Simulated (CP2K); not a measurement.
# AM1 run of CH5AlO (SMILES [CH3][AlH][OH])

What is the energy change on altering one bond length of CH5AlO at AM1? 

The results are computed with CP2K 2026.2.

1 further run of the same task is left out (set aside as unsound or not needed).

### Step 1. The system as given

CH5AlO: 8 atoms, total charge 0, spin state singlet. SMILES: `[CH3][AlH][OH]`. The shape is that of a PBE0-D4/def2-TZVP optimisation. This is one conformer, not always the lowest.

Bond lengths: C1–Al2 1.941 Å, Al2–O3 1.701 Å, C1–H4 1.095 Å, C1–H5 1.092 Å, C1–H6 1.095 Å, Al2–H7 1.589 Å, O3–H8 0.956 Å. Angles: C1–Al2–O3 117.6°, C1–Al2–H7 124.2°, O3–Al2–H7 118.3°, Al2–C1–H4 111.0°, Al2–C1–H5 111.9°, Al2–C1–H6 111.2°, Al2–O3–H8 122.5°, H4–C1–H5 107.9°, H4–C1–H6 106.4°, H5–C1–H6 108.2°.

### Step 2. The energy at AM1

molecule.inp reads:

```
&GLOBAL
    PROJECT molecule
    RUN_TYPE ENERGY
    PRINT_LEVEL MEDIUM
&END GLOBAL

&FORCE_EVAL
    METHOD Quickstep
    &DFT
        &QS
            METHOD AM1
            EPS_DEFAULT 1.0E-10
            &SE
                &COULOMB
                    CUTOFF [angstrom] 50
                    RC_RANGE [angstrom] 0
                &END COULOMB
                &EXCHANGE
                    CUTOFF [angstrom] 50
                    RC_RANGE [angstrom] 0
                &END EXCHANGE
            &END SE
        &END QS
        # no periodic images
        &POISSON
            PERIODIC NONE
            POISSON_SOLVER ANALYTIC
        &END POISSON
        &SCF
            SCF_GUESS ATOMIC
            EPS_SCF 1.0E-07
            MAX_SCF 80
            ADDED_MOS 2
            &DIAGONALIZATION
                ALGORITHM STANDARD
            &END DIAGONALIZATION
            &MIXING
                METHOD DIRECT_P_MIXING
                ALPHA 0.4
            &END MIXING
        &END SCF
        # extra output
        &PRINT
            &MOMENTS
                PERIODIC F
                REFERENCE COM
                MAX_MOMENT 1
            &END MOMENTS
            &MO ON
                ENERGIES T
                OCCUPATION_NUMBERS T
                NDIGITS 6
                &EACH
                    QS_SCF 0
                &END EACH
                ADD_LAST NUMERIC
            &END MO
            &HIRSHFELD OFF
            &END HIRSHFELD
        &END PRINT
    &END DFT
    &SUBSYS
        # vacuum box
        &CELL
            ABC 15.2 16.3 14.2
            PERIODIC NONE
        &END CELL
        &COORD
            C      6.709400     9.349500     7.265800
            Al     8.067000     7.973100     7.096800
            O      8.031900     6.690900     8.213500
            H      7.162200    10.321800     7.486000
            H      5.995900     9.122700     8.061000
            H      6.151600     9.472300     6.331900
            H      9.204100     7.972800     5.986500
            H      8.668500     5.978200     8.196200
        &END COORD
    &END SUBSYS
&END FORCE_EVAL
```

Started as:

```bash
$ OMP_NUM_THREADS=1 cp2k.psmp -i molecule.inp > molecule.out 2>&1
```

The log of the run:

```text
CP2K| version string:                                       CP2K version 2026.2
[...]
 GLOBAL| Method name                                                        CP2K
[...]
 GLOBAL| Run type                                                         ENERGY
[...]
                             - Atoms:                                          8
[...]
                             - Spherical basis functions:                     17
[...]
 Number of electrons:                                                         18
[...]
     1 P_Mix/Diag. 0.40E+00    0.0     0.75667731       -16.3824040900 -1.64E+01
[...]
    20 DIIS/Diag.  0.43E-07    0.0     0.00000005       -20.8674511404  1.42E-14
  *** SCF run converged in    20 steps ***
  Core-core repulsion energy [eV]:                            749.29282990737340
  Core Hamiltonian energy [eV]:                              -909.75415258602641
  Two-electron integral energy [eV]:                         -814.74180081892450
  Electronic energy [eV]:                                   -1317.12505299548866
  Total energy [eV]:                                         -567.83222308811514
  Atomic reference energy [eV]:                               565.05527193934938
  Heat of formation [kcal/mol]:                               -64.03801986667997
[...]
 SE_DIPOLE| Moment [Debye]         -0.73728301       0.26254958       0.48475441
 SE_DIPOLE| Derivative [a.u.]       0.00000000       0.00000000       0.00000000
 ENERGY| Total FORCE_EVAL ( QS ) energy [hartree]            -20.867451140354333
[...]
```

Run time: 0.2 s. Hardware: 1 thread of Arm Neoverse V2, shared host.

### Step 3. The distorted shape, same level

job.inp reads:

```
&GLOBAL
   PROJECT job
   RUN_TYPE ENERGY
   PRINT_LEVEL MEDIUM
&END GLOBAL
&FORCE_EVAL
   METHOD QUICKSTEP
   &DFT
      CHARGE 0
      MULTIPLICITY 1
      &QS
         METHOD AM1
         EPS_DEFAULT 1.0E-10
         &SE
            &COULOMB
               CUTOFF [angstrom] 50
               RC_RANGE [angstrom] 0
            &END COULOMB
            &EXCHANGE
               CUTOFF [angstrom] 50
               RC_RANGE [angstrom] 0
            &END EXCHANGE
         &END SE
      &END QS
      &POISSON
         PERIODIC NONE
         POISSON_SOLVER ANALYTIC
      &END POISSON
      &SCF
         SCF_GUESS ATOMIC
         EPS_SCF 1.0E-07
         MAX_SCF 80
         ADDED_MOS 2
         &DIAGONALIZATION
            ALGORITHM STANDARD
         &END DIAGONALIZATION
         &MIXING
            METHOD DIRECT_P_MIXING
            ALPHA 0.4
         &END MIXING
      &END SCF
      &PRINT
         &MOMENTS
            PERIODIC F
            REFERENCE COM
            MAX_MOMENT 1
         &END MOMENTS
         &MO ON
            ENERGIES T
            OCCUPATION_NUMBERS T
            NDIGITS 6
            &EACH
               QS_SCF 0
            &END EACH
            ADD_LAST NUMERIC
         &END MO
         &HIRSHFELD OFF
         &END HIRSHFELD
      &END PRINT
   &END DFT
   &SUBSYS
      &CELL
         ABC [angstrom] 15.2 16.5 14.2
         PERIODIC NONE
      &END CELL
      &COORD
         C      6.709400     9.376566     7.265800
         Al     8.067000     8.000167     7.096800
         O      8.031900     6.717966     8.213500
         H      7.230130    10.494733     7.519035
         H      5.995900     9.149766     8.061000
         H      6.151600     9.499366     6.331900
         H      9.204100     7.999866     5.986500
         H      8.668500     6.005266     8.196200
      &END COORD
   &END SUBSYS
&END FORCE_EVAL
```

Started as:

```bash
$ OMP_NUM_THREADS=1 cp2k.psmp -i job.inp > job.out 2>&1
```

The log of the run:

```text
CP2K| version string:                                       CP2K version 2026.2
[...]
 GLOBAL| Method name                                                        CP2K
[...]
 GLOBAL| Run type                                                         ENERGY
[...]
                             - Atoms:                                          8
[...]
                             - Spherical basis functions:                     17
[...]
 Number of electrons:                                                         18
[...]
     1 P_Mix/Diag. 0.40E+00    0.0     0.76955024       -16.4408834423 -1.64E+01
[...]
    18 DIIS/Diag.  0.39E-07    0.0     0.00000008       -20.8571048879 -2.24E-13
  *** SCF run converged in    18 steps ***
  Core-core repulsion energy [eV]:                            743.21409616258381
  Core Hamiltonian energy [eV]:                              -908.32776710727592
  Two-electron integral energy [eV]:                         -804.87403259391249
  Electronic energy [eV]:                                   -1310.76478340423228
  Total energy [eV]:                                         -567.55068724164846
  Atomic reference energy [eV]:                               565.05527193934938
  Heat of formation [kcal/mol]:                               -57.54564849845005
[...]
 SE_DIPOLE| Moment [Debye]         -0.72460280       0.23945397       0.48406896
 SE_DIPOLE| Derivative [a.u.]       0.00000000       0.00000000       0.00000000
 ENERGY| Total FORCE_EVAL ( QS ) energy [hartree]            -20.857104887920027
[...]
```

Run time: 0.2 s. Hardware: 1 thread of Arm Neoverse V2, shared host.

### Step 4. Summary of results

At AM1:

| quantity | value |
| --- | --- |
| first shape: total energy | -20.86745 Eh |
| first shape: dipole moment | 0.92 D |
| first shape: HOMO energy | -10.39 eV |
| first shape: LUMO energy | -0.14 eV |
| first shape: HOMO–LUMO gap | 10.25 eV |
| first shape: heat of formation | -64.0 kcal/mol |
| distorted shape: total energy | -20.85710 Eh |
| distorted shape: dipole moment | 0.90 D |
| distorted shape: HOMO energy | -10.37 eV |
| distorted shape: LUMO energy | -0.14 eV |
| distorted shape: HOMO–LUMO gap | 10.23 eV |
| distorted shape: heat of formation | -57.5 kcal/mol |
| energy change with the C1–H4 bond stretched from 1.095 to 1.259 Å | 0.282 eV |

In words: With the C1–H4 bond stretched from 1.095 to 1.259 Å the energy rises by 0.28 eV (6.5 kcal/mol). The first shape isn't relaxed at this level, so the change isn't measured from a minimum.
